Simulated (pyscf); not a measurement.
Atom transfer: F–MoH(F)(F)(F)–F + H atom (H•) -> hydrogen fluoride (HF) + [F–MoH(F)(F)–F]•

Gas phase, doublet surface, charge 0. Bonds broken: F1–Mo2. Bonds formed: F1–H7. Structures and frequencies: ωB97X-D3(BJ)/def2-SVP in PySCF.

Transition state (Å):

```xyz
8

F     -0.3518     0.8921     1.1927
Mo    -0.9344    -0.0630    -0.4018
F     -0.2583    -1.3833    -1.4846
F     -2.5147     0.7625     0.0016
F     -1.5036    -1.4916     0.5860
F      0.2686     1.1078    -1.1792
H      0.6579    -0.1903     0.6105
H     -1.5874     0.3007    -1.8750
```

One imaginary mode, 760i cm⁻¹; descent along it reached the two sides named, in the forms told below.

```
bond    change  reactant side (Å)  saddle  product side
------  ------  -----------------  ------  ------------
F1–Mo2  breaks              1.828   1.948         2.504
F1–H7    forms                3.3   1.591         0.938
```

Electronic energies relative to the separated reactants (kJ/mol):

```tsv
level	barrier	reaction energy	reverse barrier
ωB97X-D3(BJ)/def2-TZVP	42.8	-250.1	292.9
PBE/def2-TZVP	12.0	-184.2	196.2
r²SCAN/def2-TZVP	13.2	-189.8	203.0
B3LYP-D3(BJ)/def2-TZVP	20.8	-237.6	258.4
PBE0-D3(BJ)/def2-TZVP	28.2	-233.2	261.5
M06-2X/def2-TZVP	35.2	-280.2	315.4
ωB97M-D3(BJ)/def2-TZVP	37.8	-259.6	297.4
HF/def2-TZVP	106.4	-355.0	461.4
```

With ωB97M-D3(BJ)/def2-TZVP energies and thermal terms (ideal gas, 1 atm, RRHO with modes under 100 cm⁻¹ raised to 100, one conformer, R ln 2 for rigid chiral ones), in kJ/mol:

```json
[
 {"T (K)": "298", "ΔH‡": "41.0", "ΔG‡": "71.5", "ΔH": "-245.9", "ΔG": "-259.8"},
 {"T (K)": "600", "ΔH‡": "38.0", "ΔG‡": "103.7", "ΔH": "-248.5", "ΔG": "-273.0"},
 {"T (K)": "900", "ΔH‡": "35.9", "ΔG‡": "137.0", "ΔH": "-252.3", "ΔG": "-284.5"},
 {"T (K)": "1200", "ΔH‡": "34.2", "ΔG‡": "171.0", "ΔH": "-256.4", "ΔG": "-294.6"}
]
```

On the product side the descent ends in a bound adduct, 34.1 kJ/mol under the separated species and 327.0 kJ/mol under the saddle at ωB97X-D3(BJ)/def2-TZVP. At the saddle there is also a short H–Mo contact that neither side keeps. One saddle was located; it need not be the lowest between these sides. The angle at the transferred F is 64°: a side-on saddle, likely not the lowest. Open-shell species with a d-block atom are single-reference here; other states, and whether the spin sits on metal or ligand, were not checked. Elements past Kr carry the def2 core potentials, without spin-orbit coupling.
